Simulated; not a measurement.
## 1T (CdI2-type) TaS2 (undistorted form, which takes a superstructure on cooling)

The numbers are results of r²SCAN-D4 (plane waves, PAW), not measurements.

Cell: relaxed at this level.

For 1T (CdI2-type) TaS2 (undistorted form, which takes a superstructure on cooling), the interlayer binding energy is 18.4 meV/Å². The layer repeat distance comes out as 6.023 Å and the gap between the layers is 2.992 Å.

Spin–orbit coupling is not included.

The computed numbers hold no vibrational or temperature effects.

Cost on a shared machine: around 120 core-seconds (rough).

The program is an electronic-structure code.
